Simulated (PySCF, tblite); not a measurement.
# CN−: protonation, part 2 of 2

tblite 0.8.0 and PySCF 2.14.0. Atoms count from 0. The steps go on from the part before.

### 16 Single point (CHN, [C-]#[NH+]): wavefunction

Geometry: PBE0-D3(BJ)/ma-def2-SVP.

Job settings and geometry (Å):

```
{"job": {"kind": "sp", "xc": "CCSD(T)", "basis": "aug-cc-pVTZ", "grid": 2}, "charge": 0, "multiplicity": 1}
C      0.476354    -0.334540     0.326721
N     -0.183457     0.342103    -0.366430
H     -0.748649     0.921876    -0.960512
```

With the program's defaults for keys left out, this is: wavefunction single point, frozen core, gas phase.

The program printed:

```text
final grid: 27576 points
cycle   1  E = -92.8756770902  dE =  1.016e-01  |g| = 2.234e-01  |ddm| = 3.260e+00
cycle   2  E = -92.8914133409  dE = -1.574e-02  |g| = 5.707e-02  |ddm| = 5.059e-01
cycle   3  E = -92.8926292706  dE = -1.216e-03  |g| = 2.262e-02  |ddm| = 1.297e-01
cycle   4  E = -92.8927780681  dE = -1.488e-04  |g| = 1.002e-02  |ddm| = 4.333e-02
cycle   5  E = -92.8928054590  dE = -2.739e-05  |g| = 1.740e-03  |ddm| = 1.828e-02
cycle   6  E = -92.8928070256  dE = -1.567e-06  |g| = 7.005e-04  |ddm| = 3.922e-03
cycle   7  E = -92.8928071831  dE = -1.574e-07  |g| = 1.282e-04  |ddm| = 1.509e-03
cycle   8  E = -92.8928071885  dE = -5.381e-09  |g| = 1.135e-05  |ddm| = 2.873e-04
converged SCF energy = -92.8928071885
E(HF, exact integrals) = -92.8928474804
E(MP2) = -93.2312192702
E(CCSD) = -93.2394103500
E(CCSD(T)) = -93.2574448962
T1 diagnostic = 0.0164
```

Wall time 22 s (1 thread of Arm Neoverse V2, shared host); peak memory 1.2 GiB.

### 17 Protonation: CCSD(T)/aug-cc-pVTZ

This step combines the energies above: geometries from PBE0-D3(BJ)/ma-def2-SVP, zero-point and thermal terms from PBE0-D3(BJ)/ma-def2-SVP.

Job settings and geometry (Å):

```
{"job": {"kind": "pa", "geom": {"xc": "PBE0", "basis": "ma-def2-SVP", "d3": "d3bj", "grid": 1}, "hess": 1, "level": {"xc": "CCSD(T)", "basis": "aug-cc-pVTZ"}}, "charge": -1, "multiplicity": 1}
C      0.520507    -0.182877     0.199006
N     -0.514988     0.185413    -0.227300
```

Output (the driver's rows laid out field by field):

```text
protonation site by site, CCSD(T)/aug-cc-pVTZ // PBE0-D3(BJ)/ma-def2-SVP

row 1
  formula                 CHN
  charge                  0
  multiplicity            1
  smiles                  C#N
  kept                    yes
  pieces                  1
  point_group             Cinfv
  atom                    0
  element                 C
  electronic              1491.11
  enthalpy                1466.6
  free_energy             1435.46
  share_gas               1.0

row 2
  formula                 CHN
  charge                  0
  multiplicity            1
  smiles                  [C-]#[NH+]
  kept                    yes
  pieces                  1
  point_group             Cinfv
  atom                    1
  element                 N
  electronic              1429.35
  enthalpy                1405.06
  free_energy             1374.53
  share_gas               2.116e-11
```

Wall time 51 s (1 thread of Arm Neoverse V2, shared host); peak memory 1.2 GiB.

Energy given off on adding a proton (kJ/mol, gas phase, 298 K for the thermal columns):

```
site     product  electronic  enthalpy  free energy
  C0         C#N      1491.1    1466.6       1435.5
  N1  [C-]#[NH+]      1429.3    1405.1       1374.5
```

### 18 Single point (CN−): wavefunction

Geometry: PBE0-D3(BJ)/ma-def2-SVP.

Job settings and geometry (Å):

```
{"job": {"kind": "sp", "xc": "MP2", "basis": "aug-cc-pVTZ", "grid": 2}, "charge": -1, "multiplicity": 1}
C      0.520507    -0.182877     0.199006
N     -0.514988     0.185413    -0.227300
```

Level: wavefunction single point, frozen core, gas phase.

The program printed:

```text
final grid: 22200 points
cycle   1  E = -92.3017218541  dE = -9.811e-02  |g| = 3.448e-01  |ddm| = 2.616e+00
cycle   2  E = -92.3248405893  dE = -2.312e-02  |g| = 2.845e-01  |ddm| = 7.042e-01
cycle   3  E = -92.3410407595  dE = -1.620e-02  |g| = 3.847e-02  |ddm| = 3.076e-01
cycle   4  E = -92.3415905181  dE = -5.498e-04  |g| = 1.290e-02  |ddm| = 9.918e-02
cycle   5  E = -92.3416433884  dE = -5.287e-05  |g| = 2.352e-03  |ddm| = 2.506e-02
cycle   6  E = -92.3416476008  dE = -4.212e-06  |g| = 7.548e-04  |ddm| = 7.972e-03
cycle   7  E = -92.3416480466  dE = -4.458e-07  |g| = 1.765e-04  |ddm| = 2.776e-03
cycle   8  E = -92.3416480631  dE = -1.653e-08  |g| = 1.948e-05  |ddm| = 5.170e-04
cycle   9  E = -92.3416480633  dE = -1.682e-10  |g| = 3.934e-06  |ddm| = 7.901e-05
converged SCF energy = -92.3416480633
E(HF, exact integrals) = -92.3417044798
E(MP2) = -92.6928283548
```

Wall time 0.74 s (1 thread of Arm Neoverse V2, shared host).

### 19 Single point (CHN, C#N): wavefunction

Geometry: PBE0-D3(BJ)/ma-def2-SVP.

Job settings and geometry (Å):

```
{"job": {"kind": "sp", "xc": "MP2", "basis": "aug-cc-pVTZ", "grid": 2}, "charge": 0, "multiplicity": 1}
C      0.518356    -0.178326     0.178432
N     -0.498430     0.181339    -0.231491
H      1.469774    -0.515053     0.562602
```

Method: wavefunction single point, frozen core, gas phase.

The program printed:

```text
final grid: 27576 points
cycle   1  E = -92.8521295056  dE =  9.715e-02  |g| = 4.249e-01  |ddm| = 3.257e+00
cycle   2  E = -92.8775356823  dE = -2.541e-02  |g| = 3.877e-01  |ddm| = 9.259e-01
cycle   3  E = -92.9077365298  dE = -3.020e-02  |g| = 4.231e-02  |ddm| = 4.212e-01
cycle   4  E = -92.9085565364  dE = -8.200e-04  |g| = 1.419e-02  |ddm| = 9.644e-02
cycle   5  E = -92.9086456725  dE = -8.914e-05  |g| = 3.775e-03  |ddm| = 3.414e-02
cycle   6  E = -92.9086532316  dE = -7.559e-06  |g| = 1.281e-03  |ddm| = 1.017e-02
cycle   7  E = -92.9086537080  dE = -4.764e-07  |g| = 1.305e-04  |ddm| = 2.742e-03
cycle   8  E = -92.9086537131  dE = -5.129e-09  |g| = 1.201e-05  |ddm| = 2.871e-04
converged SCF energy = -92.9086537131
E(HF, exact integrals) = -92.9086931612
E(MP2) = -93.2592239510
```

Wall time 1.4 s (1 thread of Arm Neoverse V2, shared host); peak memory 0.53 GiB.

### 20 Single point (CHN, [C-]#[NH+]): wavefunction

Geometry: PBE0-D3(BJ)/ma-def2-SVP.

Job settings and geometry (Å):

```
{"job": {"kind": "sp", "xc": "MP2", "basis": "aug-cc-pVTZ", "grid": 2}, "charge": 0, "multiplicity": 1}
C      0.476354    -0.334540     0.326721
N     -0.183457     0.342103    -0.366430
H     -0.748649     0.921876    -0.960512
```

With the program's defaults for keys left out, this is: wavefunction single point, frozen core, gas phase.

The program printed:

```text
final grid: 27576 points
cycle   1  E = -92.8756770902  dE =  1.016e-01  |g| = 2.234e-01  |ddm| = 3.260e+00
cycle   2  E = -92.8914133409  dE = -1.574e-02  |g| = 5.707e-02  |ddm| = 5.059e-01
cycle   3  E = -92.8926292706  dE = -1.216e-03  |g| = 2.262e-02  |ddm| = 1.297e-01
cycle   4  E = -92.8927780681  dE = -1.488e-04  |g| = 1.002e-02  |ddm| = 4.333e-02
cycle   5  E = -92.8928054590  dE = -2.739e-05  |g| = 1.740e-03  |ddm| = 1.828e-02
cycle   6  E = -92.8928070256  dE = -1.567e-06  |g| = 7.005e-04  |ddm| = 3.922e-03
cycle   7  E = -92.8928071831  dE = -1.574e-07  |g| = 1.282e-04  |ddm| = 1.509e-03
cycle   8  E = -92.8928071885  dE = -5.381e-09  |g| = 1.135e-05  |ddm| = 2.873e-04
converged SCF energy = -92.8928071885
E(HF, exact integrals) = -92.8928474804
E(MP2) = -93.2312191516
```

It took 1.4 s on 1 thread of Arm Neoverse V2, shared host; peak memory 0.53 GiB.

### 21 Protonation: MP2/aug-cc-pVTZ

This step combines the energies above: geometries from PBE0-D3(BJ)/ma-def2-SVP, zero-point and thermal terms from PBE0-D3(BJ)/ma-def2-SVP.

Job settings and geometry (Å):

```
{"job": {"kind": "pa", "geom": {"xc": "PBE0", "basis": "ma-def2-SVP", "d3": "d3bj", "grid": 1}, "hess": 1, "level": {"xc": "MP2", "basis": "aug-cc-pVTZ"}}, "charge": -1, "multiplicity": 1}
C      0.520507    -0.182877     0.199006
N     -0.514988     0.185413    -0.227300
```

Output (the driver's rows laid out field by field):

```text
protonation site by site, MP2/aug-cc-pVTZ // PBE0-D3(BJ)/ma-def2-SVP

row 1
  formula                 CHN
  charge                  0
  multiplicity            1
  smiles                  C#N
  kept                    yes
  pieces                  1
  point_group             Cinfv
  atom                    0
  element                 C
  electronic              1487.07
  enthalpy                1462.57
  free_energy             1431.43
  share_gas               1.0

row 2
  formula                 CHN
  charge                  0
  multiplicity            1
  smiles                  [C-]#[NH+]
  kept                    yes
  pieces                  1
  point_group             Cinfv
  atom                    1
  element                 N
  electronic              1413.54
  enthalpy                1389.25
  free_energy             1358.72
  share_gas               1.827e-13
```

It took 3.7 s on 1 thread of Arm Neoverse V2, shared host; peak memory 0.53 GiB.

Energy given off on adding a proton (kJ/mol, gas phase, 298 K for the thermal columns):

```
site     product  electronic  enthalpy  free energy
  C0         C#N      1487.1    1462.6       1431.4
  N1  [C-]#[NH+]      1413.5    1389.2       1358.7
```

### 22 Single point (CN−): HF/aug-cc-pVTZ

Geometry: PBE0-D3(BJ)/ma-def2-SVP.

Job settings and geometry (Å):

```
{"job": {"kind": "sp", "xc": "HF", "basis": "aug-cc-pVTZ", "grid": 2}, "charge": -1, "multiplicity": 1}
C      0.520507    -0.182877     0.199006
N     -0.514988     0.185413    -0.227300
```

The program printed:

```text
final grid: 22200 points
cycle   1  E = -92.3017218541  dE = -9.811e-02  |g| = 3.448e-01  |ddm| = 2.616e+00
cycle   2  E = -92.3248405893  dE = -2.312e-02  |g| = 2.845e-01  |ddm| = 7.042e-01
cycle   3  E = -92.3410407595  dE = -1.620e-02  |g| = 3.847e-02  |ddm| = 3.076e-01
cycle   4  E = -92.3415905181  dE = -5.498e-04  |g| = 1.290e-02  |ddm| = 9.918e-02
cycle   5  E = -92.3416433884  dE = -5.287e-05  |g| = 2.352e-03  |ddm| = 2.506e-02
cycle   6  E = -92.3416476008  dE = -4.212e-06  |g| = 7.548e-04  |ddm| = 7.972e-03
cycle   7  E = -92.3416480466  dE = -4.458e-07  |g| = 1.765e-04  |ddm| = 2.776e-03
cycle   8  E = -92.3416480631  dE = -1.653e-08  |g| = 1.948e-05  |ddm| = 5.170e-04
cycle   9  E = -92.3416480633  dE = -1.682e-10  |g| = 3.934e-06  |ddm| = 7.901e-05
converged SCF energy = -92.3416480633
```

Wall time 0.14 s (1 thread of Arm Neoverse V2, shared host).

### 23 Single point (CHN, C#N): HF/aug-cc-pVTZ

Geometry: PBE0-D3(BJ)/ma-def2-SVP.

Job settings and geometry (Å):

```
{"job": {"kind": "sp", "xc": "HF", "basis": "aug-cc-pVTZ", "grid": 2}, "charge": 0, "multiplicity": 1}
C      0.518356    -0.178326     0.178432
N     -0.498430     0.181339    -0.231491
H      1.469774    -0.515053     0.562602
```

The program printed:

```text
final grid: 27576 points
cycle   1  E = -92.8521295056  dE =  9.715e-02  |g| = 4.249e-01  |ddm| = 3.257e+00
cycle   2  E = -92.8775356823  dE = -2.541e-02  |g| = 3.877e-01  |ddm| = 9.259e-01
cycle   3  E = -92.9077365298  dE = -3.020e-02  |g| = 4.231e-02  |ddm| = 4.212e-01
cycle   4  E = -92.9085565364  dE = -8.200e-04  |g| = 1.419e-02  |ddm| = 9.644e-02
cycle   5  E = -92.9086456725  dE = -8.914e-05  |g| = 3.775e-03  |ddm| = 3.414e-02
cycle   6  E = -92.9086532316  dE = -7.559e-06  |g| = 1.281e-03  |ddm| = 1.017e-02
cycle   7  E = -92.9086537080  dE = -4.764e-07  |g| = 1.305e-04  |ddm| = 2.742e-03
cycle   8  E = -92.9086537131  dE = -5.129e-09  |g| = 1.201e-05  |ddm| = 2.871e-04
converged SCF energy = -92.9086537131
```

It took 0.2 s on 1 thread of Arm Neoverse V2, shared host.

### 24 Single point (CHN, [C-]#[NH+]): HF/aug-cc-pVTZ

Geometry: PBE0-D3(BJ)/ma-def2-SVP.

Job settings and geometry (Å):

```
{"job": {"kind": "sp", "xc": "HF", "basis": "aug-cc-pVTZ", "grid": 2}, "charge": 0, "multiplicity": 1}
C      0.476354    -0.334540     0.326721
N     -0.183457     0.342103    -0.366430
H     -0.748649     0.921876    -0.960512
```

The program printed:

```text
final grid: 27576 points
cycle   1  E = -92.8756770902  dE =  1.016e-01  |g| = 2.234e-01  |ddm| = 3.260e+00
cycle   2  E = -92.8914133409  dE = -1.574e-02  |g| = 5.707e-02  |ddm| = 5.059e-01
cycle   3  E = -92.8926292706  dE = -1.216e-03  |g| = 2.262e-02  |ddm| = 1.297e-01
cycle   4  E = -92.8927780681  dE = -1.488e-04  |g| = 1.002e-02  |ddm| = 4.333e-02
cycle   5  E = -92.8928054590  dE = -2.739e-05  |g| = 1.740e-03  |ddm| = 1.828e-02
cycle   6  E = -92.8928070256  dE = -1.567e-06  |g| = 7.005e-04  |ddm| = 3.922e-03
cycle   7  E = -92.8928071831  dE = -1.574e-07  |g| = 1.282e-04  |ddm| = 1.509e-03
cycle   8  E = -92.8928071885  dE = -5.381e-09  |g| = 1.135e-05  |ddm| = 2.873e-04
converged SCF energy = -92.8928071885
```

Run time: 0.2 s. Hardware: 1 thread of Arm Neoverse V2, shared host.

### 25 Protonation: HF/aug-cc-pVTZ

This step combines the energies above: geometries from PBE0-D3(BJ)/ma-def2-SVP, zero-point and thermal terms from PBE0-D3(BJ)/ma-def2-SVP.

Job settings and geometry (Å):

```
{"job": {"kind": "pa", "geom": {"xc": "PBE0", "basis": "ma-def2-SVP", "d3": "d3bj", "grid": 1}, "hess": 1, "level": {"xc": "HF", "basis": "aug-cc-pVTZ"}}, "charge": -1, "multiplicity": 1}
C      0.520507    -0.182877     0.199006
N     -0.514988     0.185413    -0.227300
```

Output (the driver's rows laid out field by field):

```text
protonation site by site, HF/aug-cc-pVTZ // PBE0-D3(BJ)/ma-def2-SVP

row 1
  formula                 CHN
  charge                  0
  multiplicity            1
  smiles                  C#N
  kept                    yes
  pieces                  1
  point_group             Cinfv
  atom                    0
  element                 C
  electronic              1488.67
  enthalpy                1464.17
  free_energy             1433.03
  share_gas               1.0

row 2
  formula                 CHN
  charge                  0
  multiplicity            1
  smiles                  [C-]#[NH+]
  kept                    yes
  pieces                  1
  point_group             Cinfv
  atom                    1
  element                 N
  electronic              1447.07
  enthalpy                1422.77
  free_energy             1392.24
  share_gas               7.143e-08
```

Wall time 0.62 s (1 thread of Arm Neoverse V2, shared host).

Energy given off on adding a proton (kJ/mol, gas phase, 298 K for the thermal columns):

```
site     product  electronic  enthalpy  free energy
  C0         C#N      1488.7    1464.2       1433.0
  N1  [C-]#[NH+]      1447.1    1422.8       1392.2
```

### 26 Results

What follows sums up all 2 parts.

| quantity | value |
| --- | --- |
| strongest single infrared mode (GFN2-xTB) | 2044 cm⁻¹, 24 km/mol |
| zero-point energy (GFN2-xTB) | 2.9 kcal/mol |
| point group | Cinfv |
| rotational constants (main isotopes) | 56.28, 56.28 GHz |
| proton affinity (−ΔH), C0 (M06-2X/ma-def2-TZVP) | 1455.9 kJ/mol |
| proton affinity (−ΔH), N1 (M06-2X/ma-def2-TZVP) | 1402.1 kJ/mol |
| proton affinity (−ΔH), C0 (CCSD(T)/aug-cc-pVTZ) | 1466.6 kJ/mol |
| proton affinity (−ΔH), N1 (CCSD(T)/aug-cc-pVTZ) | 1405.1 kJ/mol |
| proton affinity (−ΔH), C0 (MP2/aug-cc-pVTZ) | 1462.6 kJ/mol |
| proton affinity (−ΔH), N1 (MP2/aug-cc-pVTZ) | 1389.2 kJ/mol |
| proton affinity (−ΔH), C0 (HF/aug-cc-pVTZ) | 1464.2 kJ/mol |
| proton affinity (−ΔH), N1 (HF/aug-cc-pVTZ) | 1422.8 kJ/mol |

In words: The one mode is real. GFN2-xTB is a fitted tight-binding method: band positions and strengths are rough. Its intensities can rank the bands wrongly. Relaxing lowered the energy by 0.024 eV in 2 steps; the close pair that moved most is C0–N1, from 1.200 to 1.179 Å (PBE0/ma-def2-SVP). At M06-2X/ma-def2-TZVP the proton affinity (−ΔH) runs from 1402.1 kJ/mol (N1) to 1455.9 kJ/mol (C0). At CCSD(T)/aug-cc-pVTZ the proton affinity (−ΔH) runs from 1405.1 kJ/mol (N1) to 1466.6 kJ/mol (C0). At MP2/aug-cc-pVTZ the proton affinity (−ΔH) runs from 1389.2 kJ/mol (N1) to 1462.6 kJ/mol (C0). At HF/aug-cc-pVTZ the proton affinity (−ΔH) runs from 1422.8 kJ/mol (N1) to 1464.2 kJ/mol (C0).
